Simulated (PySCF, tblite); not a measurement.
# C₃H₈O₂: changes of charge, part 2 of 3

tblite 0.8.0 and PySCF 2.14.0. Atoms count from 0. The steps go on from the part before.

### 9 Vibrational analysis with GFN2-xTB

What the job is given:

```
{"job": {"kind": "ir", "xc": "GFN2-xTB", "basis": "xTB"}, "charge": 1, "multiplicity": 2}
C      1.818043    -0.031892     0.534698
O      0.862829     0.550090    -0.293340
C     -0.100323    -0.199891    -0.876483
C     -1.462663    -0.178519     0.023050
O     -2.116714     0.994866    -0.086125
H      1.756713    -1.121933     0.567806
H      1.738741     0.397883     1.543051
H      2.807615     0.278303     0.167082
H     -0.392547     0.268071    -1.822994
H      0.164267    -1.256869    -0.993128
H     -2.087542    -0.958322    -0.425433
H     -1.148734    -0.437493     1.041721
H     -1.838667     1.683189     0.538880
```

The program printed:

```text
mode    cm-1     km/mol
  1      87.7      2.79
  2      96.0      5.49
  3     125.9      8.95
  4     278.2      3.43
  5     383.5    183.43
  6     444.5     52.35
  7     463.6      8.49
  8     721.8     60.44
  9     877.0     32.15
 10     936.1     38.96
 11     982.4     57.97
 12    1038.4      8.52
 13    1082.9     18.21
 14    1110.5    125.13
 15    1122.0    173.70
 16    1207.7      8.64
 17    1219.7     21.18
 18    1243.3     22.20
 19    1260.0     66.02
 20    1282.6     37.75
 21    1342.6     30.47
 22    1364.2    117.67
 23    1393.3     18.95
 24    1407.9      3.76
 25    1410.4     68.17
 26    2875.7     38.77
 27    2909.3     44.84
 28    2915.3    100.75
 29    2924.8     16.23
 30    2949.1     18.84
 31    2953.1     10.81
 32    2990.6      3.26
 33    3425.3    117.43
ZPE 280.079  H(298)-E 300.359  G(298)-E 199.612 kJ/mol  S 337.91 J/(mol K)
```

The strongest bands and the atoms that carry them (share of the mass-weighted mode):

```csv
cm⁻¹,km/mol,atoms
384,183.4,H12 87 %
1110,125.1,"O1 18 %, C3 14 %"
1122,173.7,"H12 27 %, H11 22 %, H10 15 %"
1260,66.0,"H11 49 %, O4 11 %"
1364,117.7,"H6 39 %, H7 34 %, H5 13 %"
1410,68.2,"H5 29 %, H6 20 %, H7 19 %"
2915,100.8,"H6 58 %, H7 33 %"
3425,117.4,H12 94 %
```

### 10 Optimising the geometry at PBE0-D3(BJ)/def2-SVP

This step treats C₃H₈O₂+ (doublet), labelled `C[O+]CCO` (the label fixes atoms and charge, not where charge and spin sit).

Settings changed since step 9:

```diff
@@ -1,2 +1,2 @@
-{"job": {"kind": "ir", "xc": "GFN2-xTB", "basis": "xTB"}, "charge": 1, "multiplicity": 2}
+{"job": {"xc": "PBE0", "basis": "def2-SVP", "d3": "d3bj", "grid": 1, "kind": "geom"}, "charge": 1, "multiplicity": 2}
 C      1.818043    -0.031892     0.534698
```

The program printed:

```text
step   0  E = -268.72221516  max force = 0.013398
step   1  E = -268.72422594  max force = 0.003381
step   2  E = -268.72434687  max force = 0.001004
step   3  E = -268.72435958  max force = 0.000324
optimisation converged
```

It took 25 s on 1 thread of Arm Neoverse V1, shared host; peak memory 0.46 GiB.

The steps of the relaxation:

```csv
step,energy from step 0 (eV),largest force component (eV/Å)
0,0.0000,0.6890
1,-0.0547,0.1739
2,-0.0580,0.0516
3,-0.0584,0.0167
```

Distances of close pairs at the start and the end, largest changes first:

```csv
bond,before (Å),after (Å),change (Å)
C2–C3,1.633,1.708,+0.075
C0–O1,1.392,1.420,+0.028
O1–C2,1.353,1.329,-0.024
C3–O4,1.348,1.330,-0.018
C2–H9,1.096,1.103,+0.008
C0–H5,1.092,1.099,+0.007
C3–H11,1.097,1.103,+0.006
C3–H10,1.095,1.101,+0.006
```

The end geometry stands in the next job.

```csv
at the end point,value
point group (found at 0.08 Å tolerance),C1
"rotational constants (GHz, main isotopes)","11.463, 2.662, 2.553"
⟨S²⟩,0.755
```

### 11 Harmonic vibrations (C₃H₈O₂+ (doublet), C[O+]CCO): PBE0-D3(BJ)/def2-SVP

What the job is given:

```
{"job": {"xc": "PBE0", "basis": "def2-SVP", "d3": "d3bj", "grid": 2, "kind": "hessian"}, "charge": 1, "multiplicity": 2}
C      1.829705    -0.133776     0.469607
O      0.890856     0.470932    -0.406783
C     -0.122046    -0.227671    -0.908638
C     -1.497263    -0.062341     0.090947
O     -2.018404     1.157792     0.001375
H      1.705858    -1.225605     0.503258
H      1.709135     0.316727     1.468327
H      2.829528     0.134898     0.095157
H     -0.478215     0.217642    -1.848490
H      0.028542    -1.320507    -0.932231
H     -2.154399    -0.800814    -0.393776
H     -1.139252    -0.372017     1.086919
H     -1.663976     1.773310     0.662456
```

The program printed:

```text
coarse grid: 10392 points
cycle   1  E = -268.5978140380  dE =  7.996e-01  |g| = 4.380e-01  |ddm| = 2.392e+00
cycle   2  E = -268.4783318799  dE =  1.195e-01  |g| = 7.105e-01  |ddm| = 8.125e-01
cycle   3  E = -268.6733075626  dE = -1.950e-01  |g| = 7.246e-02  |ddm| = 5.495e-01
cycle   4  E = -268.6738169227  dE = -5.094e-04  |g| = 6.427e-02  |ddm| = 1.045e-01
cycle   5  E = -268.6754902699  dE = -1.673e-03  |g| = 1.413e-02  |ddm| = 5.943e-02
cycle   6  E = -268.6755786155  dE = -8.835e-05  |g| = 2.977e-03  |ddm| = 1.332e-02
cycle   7  E = -268.6755851572  dE = -6.542e-06  |g| = 1.733e-03  |ddm| = 4.760e-03
final grid: 99016 points
cycle   8  E = -268.7243475010  dE = -1.644e-05  |g| = 8.598e-03  |ddm| = 1.767e-02
cycle   9  E = -268.7242894851  dE =  5.802e-05  |g| = 1.519e-02  |ddm| = 1.550e-02
cycle  10  E = -268.7243758831  dE = -8.640e-05  |g| = 1.641e-03  |ddm| = 1.048e-02
cycle  11  E = -268.7243771023  dE = -1.219e-06  |g| = 6.233e-04  |ddm| = 1.862e-03
cycle  12  E = -268.7243772416  dE = -1.393e-07  |g| = 2.610e-04  |ddm| = 4.617e-04
cycle  13  E = -268.7243772844  dE = -4.279e-08  |g| = 1.107e-04  |ddm| = 3.789e-04
cycle  14  E = -268.7243772917  dE = -7.296e-09  |g| = 3.382e-05  |ddm| = 1.795e-04
cycle  15  E = -268.7243772923  dE = -6.604e-10  |g| = 1.136e-05  |ddm| = 5.355e-05
cycle  16  E = -268.7243772924  dE = -7.350e-11  |g| = 2.765e-06  |ddm| = 1.481e-05
converged SCF energy = -268.7243772924

mode    cm-1
  1      63.8
  2     111.3
  3     150.5
  4     259.4
  5     440.2
  6     444.8
  7     477.6
  8     542.0
  9     869.8
 10     944.5
 11     960.7
 12    1110.2
 13    1133.7
 14    1139.3
 15    1166.7
 16    1276.5
 17    1287.9
 18    1308.6
 19    1325.2
 20    1375.9
 21    1422.7
 22    1435.7
 23    1460.3
 24    1479.4
 25    1496.2
 26    3049.1
 27    3062.9
 28    3069.1
 29    3160.3
 30    3177.8
 31    3192.7
 32    3195.6
 33    3798.2
ZPE 295.411  H(298)-E 315.644  G(298)-E 215.038 kJ/mol  S 337.43 J/(mol K)
```

It took 5.9 min on 1 thread of Arm Neoverse V1, shared host; peak memory 1.8 GiB.

Zero-point energy 295.41 kJ/mol (xTB gave 280.08).

### 12 Single point (C₃H₈O₂): wB97X-D3(BJ)/ma-def2-TZVP

Geometry: PBE0-D3(BJ)/def2-SVP, that of another charge or spin state.

Settings changed since step 11:

```diff
@@ -1,2 +1,2 @@
-{"job": {"xc": "PBE0", "basis": "def2-SVP", "d3": "d3bj", "grid": 2, "kind": "hessian"}, "charge": 1, "multiplicity": 2}
+{"job": {"kind": "sp", "xc": "wB97X", "basis": "ma-def2-TZVP", "d3": "d3bj", "grid": 2}, "charge": 0, "multiplicity": 1}
 C      1.829705    -0.133776     0.469607
```

The program printed:

```text
coarse grid: 10392 points
cycle   1  E = -269.6269546781  dE =  6.771e-01  |g| = 7.613e-01  |ddm| = 2.354e+00
cycle   2  E = -269.6270731000  dE = -1.184e-04  |g| = 8.118e-01  |ddm| = 9.811e-01
cycle   3  E = -269.7320791124  dE = -1.050e-01  |g| = 4.535e-02  |ddm| = 4.492e-01
cycle   4  E = -269.7325131821  dE = -4.341e-04  |g| = 1.415e-02  |ddm| = 4.823e-02
cycle   5  E = -269.7325555654  dE = -4.238e-05  |g| = 7.522e-03  |ddm| = 1.971e-02
cycle   6  E = -269.7325658968  dE = -1.033e-05  |g| = 1.426e-03  |ddm| = 5.970e-03
cycle   7  E = -269.7325664314  dE = -5.346e-07  |g| = 4.157e-04  |ddm| = 2.478e-03
final grid: 99016 points
cycle   8  E = -269.7274863394  dE = -4.797e-05  |g| = 5.669e-03  |ddm| = 3.663e-02
cycle   9  E = -269.7274864131  dE = -7.367e-08  |g| = 5.655e-03  |ddm| = 6.014e-03
cycle  10  E = -269.7274913222  dE = -4.909e-06  |g| = 4.205e-04  |ddm| = 2.765e-03
cycle  11  E = -269.7274913573  dE = -3.503e-08  |g| = 1.619e-04  |ddm| = 5.989e-04
cycle  12  E = -269.7274913641  dE = -6.776e-09  |g| = 3.358e-05  |ddm| = 2.440e-04
converged SCF energy = -269.7274913641
```

It took 10 s on 1 thread of Arm Neoverse V1, shared host; peak memory 0.75 GiB.

### 13 Single point (C3H8O2+ (doublet), C[O+]CCO): wB97X-D3(BJ)/ma-def2-TZVP

Geometry: PBE0-D3(BJ)/def2-SVP.

Settings changed since step 12:

```diff
@@ -1,2 +1,2 @@
-{"job": {"kind": "sp", "xc": "wB97X", "basis": "ma-def2-TZVP", "d3": "d3bj", "grid": 2}, "charge": 0, "multiplicity": 1}
+{"job": {"kind": "sp", "xc": "wB97X", "basis": "ma-def2-TZVP", "d3": "d3bj", "grid": 2}, "charge": 1, "multiplicity": 2}
 C      1.829705    -0.133776     0.469607
```

The program printed:

```text
final grid: 99016 points
cycle   1  E = -269.3917639967  dE = -2.291e-02  |g| = 2.543e-01  |ddm| = 4.381e-01
cycle   2  E = -269.3947035968  dE = -2.940e-03  |g| = 2.479e-01  |ddm| = 2.563e-01
cycle   3  E = -269.4151888146  dE = -2.049e-02  |g| = 3.776e-02  |ddm| = 1.305e-01
cycle   4  E = -269.4157369954  dE = -5.482e-04  |g| = 6.575e-03  |ddm| = 2.123e-02
cycle   5  E = -269.4157792220  dE = -4.223e-05  |g| = 3.703e-03  |ddm| = 1.017e-02
cycle   6  E = -269.4157908543  dE = -1.163e-05  |g| = 1.811e-03  |ddm| = 4.192e-03
cycle   7  E = -269.4157942097  dE = -3.355e-06  |g| = 8.626e-04  |ddm| = 2.287e-03
cycle   8  E = -269.4157955587  dE = -1.349e-06  |g| = 4.857e-04  |ddm| = 1.621e-03
cycle   9  E = -269.4157962605  dE = -7.018e-07  |g| = 2.302e-04  |ddm| = 1.566e-03
cycle  10  E = -269.4157964151  dE = -1.546e-07  |g| = 8.034e-05  |ddm| = 8.144e-04
cycle  11  E = -269.4157964362  dE = -2.107e-08  |g| = 2.973e-05  |ddm| = 3.586e-04
cycle  12  E = -269.4157964371  dE = -9.013e-10  |g| = 1.545e-05  |ddm| = 4.558e-05
converged SCF energy = -269.4157964371
```

Wall time 22 s (1 thread of Arm Neoverse V1, shared host); peak memory 0.82 GiB.

### 14 Single point (C₃H₈O₂): wB97X-D3(BJ)/ma-def2-TZVP in dimethylsulfoxide

Geometry: PBE0-D3(BJ)/def2-SVP.

What the job is given:

```
{"job": {"kind": "sp", "xc": "wB97X", "basis": "ma-def2-TZVP", "d3": "d3bj", "grid": 2, "solvent": "dimethylsulfoxide"}, "charge": 0, "multiplicity": 1}
C      1.880148     0.124069     0.476548
O      0.494802     0.122921     0.625148
C     -0.199062    -0.419009    -0.465608
C     -1.668906    -0.178308    -0.206653
O     -1.927800     1.183172    -0.034217
H      2.284810    -0.901619     0.369373
H      2.317906     0.577667     1.376785
H      2.201386     0.710544    -0.406792
H      0.104988     0.088798    -1.404001
H      0.013896    -1.501769    -0.581188
H     -2.260358    -0.537673    -1.063678
H     -1.974012    -0.774021     0.678511
H     -1.258002     1.491738     0.590015
```

The program printed:

```text
final grid: 99016 points
cycle   1  E = -269.7695888834  dE = -7.985e-04  |g| = 1.917e-02  |ddm| = 1.683e-01
cycle   2  E = -269.7696569423  dE = -6.806e-05  |g| = 1.806e-02  |ddm| = 4.714e-02
cycle   3  E = -269.7697104510  dE = -5.351e-05  |g| = 2.679e-03  |ddm| = 1.239e-02
cycle   4  E = -269.7697155803  dE = -5.129e-06  |g| = 8.922e-04  |ddm| = 1.302e-02
cycle   5  E = -269.7697159105  dE = -3.302e-07  |g| = 2.609e-04  |ddm| = 2.480e-03
cycle   6  E = -269.7697159334  dE = -2.294e-08  |g| = 7.527e-05  |ddm| = 4.520e-04
cycle   7  E = -269.7697159354  dE = -1.922e-09  |g| = 3.935e-05  |ddm| = 1.750e-04
converged SCF energy = -269.7697159354
```

Run time: 10 s. Hardware: 1 thread of Arm Neoverse V1, shared host; peak memory 0.8 GiB.

### 15 Single point (C3H8O2+ (doublet), C[O+]CCO): wB97X-D3(BJ)/ma-def2-TZVP in dimethylsulfoxide

Geometry: PBE0-D3(BJ)/def2-SVP.

What the job is given:

```
{"job": {"kind": "sp", "xc": "wB97X", "basis": "ma-def2-TZVP", "d3": "d3bj", "grid": 2, "solvent": "dimethylsulfoxide"}, "charge": 1, "multiplicity": 2}
C      1.829705    -0.133776     0.469607
O      0.890856     0.470932    -0.406783
C     -0.122046    -0.227671    -0.908638
C     -1.497263    -0.062341     0.090947
O     -2.018404     1.157792     0.001375
H      1.705858    -1.225605     0.503258
H      1.709135     0.316727     1.468327
H      2.829528     0.134898     0.095157
H     -0.478215     0.217642    -1.848490
H      0.028542    -1.320507    -0.932231
H     -2.154399    -0.800814    -0.393776
H     -1.139252    -0.372017     1.086919
H     -1.663976     1.773310     0.662456
```

The program printed:

```text
final grid: 99016 points
cycle   1  E = -269.5142690907  dE = -1.354e-03  |g| = 1.935e-02  |ddm| = 1.454e-01
cycle   2  E = -269.5143571561  dE = -8.807e-05  |g| = 1.851e-02  |ddm| = 3.824e-02
cycle   3  E = -269.5144756076  dE = -1.185e-04  |g| = 2.986e-03  |ddm| = 1.013e-02
cycle   4  E = -269.5144844204  dE = -8.813e-06  |g| = 1.152e-03  |ddm| = 6.759e-03
cycle   5  E = -269.5144864158  dE = -1.995e-06  |g| = 5.200e-04  |ddm| = 2.816e-03
cycle   6  E = -269.5144868881  dE = -4.723e-07  |g| = 3.998e-04  |ddm| = 7.624e-04
cycle   7  E = -269.5144871518  dE = -2.637e-07  |g| = 1.644e-04  |ddm| = 6.784e-04
cycle   8  E = -269.5144872414  dE = -8.964e-08  |g| = 8.249e-05  |ddm| = 4.858e-04
cycle   9  E = -269.5144872601  dE = -1.869e-08  |g| = 4.733e-05  |ddm| = 2.221e-04
cycle  10  E = -269.5144872663  dE = -6.130e-09  |g| = 3.016e-05  |ddm| = 1.147e-04
converged SCF energy = -269.5144872663
```

It took 20 s on 1 thread of Arm Neoverse V1, shared host; peak memory 0.8 GiB.

### 16 Changes of charge: wB97X-D3(BJ)/ma-def2-TZVP

This step combines the energies above: geometries from PBE0-D3(BJ)/def2-SVP, zero-point and thermal terms from PBE0-D3(BJ)/def2-SVP.

What the job is given:

```
{"job": {"kind": "rx", "dirs": [1], "geom": {"xc": "PBE0", "basis": "def2-SVP", "d3": "d3bj", "grid": 1}, "hess": 1, "level": {"xc": "wB97X", "basis": "ma-def2-TZVP", "d3": "d3bj", "solvents": ["dimethylsulfoxide"]}}, "charge": 0, "multiplicity": 1}
C      1.880148     0.124069     0.476548
O      0.494802     0.122921     0.625148
C     -0.199062    -0.419009    -0.465608
C     -1.668906    -0.178308    -0.206653
O     -1.927800     1.183172    -0.034217
H      2.284810    -0.901619     0.369373
H      2.317906     0.577667     1.376785
H      2.201386     0.710544    -0.406792
H      0.104988     0.088798    -1.404001
H      0.013896    -1.501769    -0.581188
H     -2.260358    -0.537673    -1.063678
H     -1.974012    -0.774021     0.678511
H     -1.258002     1.491738     0.590015
```

Output (the driver's rows laid out field by field):

```text
ionisation and electron attachment, wB97X-D3(BJ)/ma-def2-TZVP // PBE0-D3(BJ)/def2-SVP

row 1
  change                  oxidation
  charge                  1
  multiplicity            2
  vertical_ev             10.3177
  vertical_s2             0.755
  formula                 C3H8O2
  smiles                  C[O+]CCO
  kept                    yes
  pieces                  1
  point_group             C1
  adiabatic_electronic_ev 9.4033
  adiabatic_ev            9.3472
  free_energy_ev          9.3122
  s2                      0.757
  bonds_moved             2 3 1.512 1.708; 1 2 1.402 1.329; 3 4 1.397 1.33; 0 1 1.393 1.42
  spin_on                 1 O 0.366; 4 O 0.213; 3 C 0.194; 2 C 0.136
  charge_moved            1 O 0.237; 4 O 0.197; 8 H 0.106; 7 H 0.092
  vertical_back_ev        8.4817
  relaxation_parent_ev    0.9217
  relaxation_ion_ev       0.9144
  reorganisation_ev       1.8361
  solution                solvent dimethylsulfoxide, absolute_potential_v 6.854, solvation_parent_kj -21.93, solvation_ion_kj -259.11
```

Wall time 12 min (1 thread of Arm Neoverse V1, shared host); peak memory 0.8 GiB.

Energy taken up on oxidation, or given off on reduction (eV; adiabatic with zero-point energy):

```csv
change,product,vertical,adiabatic,free energy,reorganisation,⟨S²⟩
oxidation (multiplicity 2),C[O+]CCO,10.32,9.35,9.31,1.84,0.76
```

On oxidation to multiplicity 2 charge changes most on O1 (+0.24 e), O4 (+0.20 e), H8 (+0.11 e); the spin sits on O1 (0.37), O4 (0.21), C3 (0.19); the bond C2–C3 goes from 1.512 to 1.708 Å; the absolute potential is 6.85 V in dimethylsulfoxide.

(Part 2 of 3 ends here.)
